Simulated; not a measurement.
# CH5NO2: ladder of methods at one geometry from a Python script

How do the methods compare on CH5NO2, in result and in cost? The task is a ladder of methods at one geometry, for CH5NO2. SMILES: NC(O)O.

Computed with an electronic-structure code through its Python package. The levels of theory stand in the script.

### 1 The system

Bond lengths: N1–C2 1.358 Å, C2–O3 1.406 Å, C2–O4 1.366 Å, N1–H5 1.046 Å, N1–H6 1.040 Å, C2–H7 1.124 Å, O3–H8 0.997 Å, O4–H9 1.042 Å. Angles: N1–C2–O3 107.7°, N1–C2–O4 109.0°, N1–C2–H7 111.5°, O3–C2–O4 110.2°, O3–C2–H7 111.2°, O4–C2–H7 107.3°, C2–N1–H5 109.9°, C2–N1–H6 113.1°, H5–N1–H6 105.1°, C2–O3–H8 100.0°, C2–O4–H9 101.0°.

ch5no2.xyz, read by the script:

```xyz
9

N    -0.38800    0.94180   -0.37750
C     0.26760   -0.16630    0.05570
O    -0.19980   -1.25950   -0.69430
O    -0.00290   -0.35420    1.38140
H    -0.40290    0.96090   -1.42360
H     0.07770    1.82800   -0.09700
H     1.38170   -0.05160   -0.04490
H     0.31510   -1.99690   -0.26440
H    -0.95990    0.05150    1.44750
```

### 2 The script

Contents of methods_ch5no2.py:

```python
'''One geometry of CH5NO2, method by method.'''

import dft as az


def main() -> None:
    molecule = az.Crystal.molecule_from_extxyz('ch5no2.xyz')

    calculation = molecule.calculation().basis(gaussian='def2-SVP')

    methods = ['mp2', 'ccsd', 'ccsd_t']
    reports = [calculation.correlation(m).run().report for m in methods]
    print(f'Hartree-Fock reference {reports[0]["reference_energy_ev"] / 27.211386246:.6f} Ha')
    best = reports[-1]['free_energy_ev'] - reports[-1]['reference_energy_ev']
    for method, each in zip(methods, reports):
        gained = each['free_energy_ev'] - each['reference_energy_ev']
        print(f'{method:8s} total {each["free_energy_ev"] / 27.211386246:.6f} Ha  correlation {gained:9.4f} eV  ({100 * gained / best:.1f} % of the last)')


if __name__ == '__main__':
    main()
```

### 3 The input behind the calls

The engine receives this input (first run):

```yaml
crystal:
  periodic: [false, false, false]
  atoms:
    - { symbol: "N", position_ang: [-0.388, 0.9418, -0.3775] }
    - { symbol: C, position_ang: [0.2676, -0.1663, 0.0557] }
    - { symbol: O, position_ang: [-0.1998, -1.2595, -0.6943] }
    - { symbol: O, position_ang: [-0.0029, -0.3542, 1.3814] }
    - { symbol: H, position_ang: [-0.4029, 0.9609, -1.4236] }
    - { symbol: H, position_ang: [0.0777, 1.828, -0.097] }
    - { symbol: H, position_ang: [1.3817, -0.0516, -0.0449] }
    - { symbol: H, position_ang: [0.3151, -1.9969, -0.2644] }
    - { symbol: H, position_ang: [-0.9599, 0.0515, 1.4475] }
basis:
  gaussian:
    orbitals: def2-SVP
correlation:
  method: mp2
```

### 4 Launch

Started as:

```console
$ python methods_ch5no2.py
```

The log of the run:

```text
Hartree-Fock reference -244.743170 Ha
mp2      total -245.433033 Ha  correlation  -18.7721 eV  (93.6 % of the last)
ccsd     total -245.462662 Ha  correlation  -19.5784 eV  (97.6 % of the last)
ccsd_t   total -245.480276 Ha  correlation  -20.0577 eV  (100.0 % of the last)
```

It took 6 s on 1 thread of Intel Xeon 6975P-C (Granite Rapids), shared host; peak memory 0.34 GiB.

### 5 Inputs of later runs

The engine's inputs for the other runs:

Run 2, against run 1:

```diff
@@ -17 +17 @@
-  method: mp2
+  method: ccsd
```

Run 3, against run 1:

```diff
@@ -17 +17 @@
-  method: mp2
+  method: ccsd_t
```

Lines on the test bed's own set-up are left out of the output.

### 6 What each run gave

The 3 runs, in the order started:

```
run  method  energy (eV)  iterations in all  CPU time (s)
  1     mp2   -6678.5731                 11          0.43
  2    ccsd   -6679.3793                 17           2.1
  3  ccsd_t   -6679.8586                 17           3.2
```

Correlation energies (total less mean field):

```
method  correlation (eV)  share of the last  miss against the last (eV)  CPU time (s)
   mp2           -18.772             93.6 %                      +1.286          0.43
  ccsd           -19.578             97.6 %                      +0.479           2.1
ccsd_t           -20.058            100.0 %                      +0.000           3.2
```

### 7 Results

```
                    quantity       value
               runs compared           3
correlation energy, last run  -20.058 eV
```

**Reading.** mp2 catches 94 % of the correlation energy of ccsd_t. In CPU time, run 3 (ccsd_t) cost about 7.3 times as much as run 1 (mp2). Caveats:
- The geometry is a force-field or estimated start, not a minimum of this method, and the basis set is short of its limit. A lower total doesn't mark the better method: functionals have no common bound, and MP2 and coupled cluster aren't variational.
- Inner cores stay frozen, so this is valence correlation.
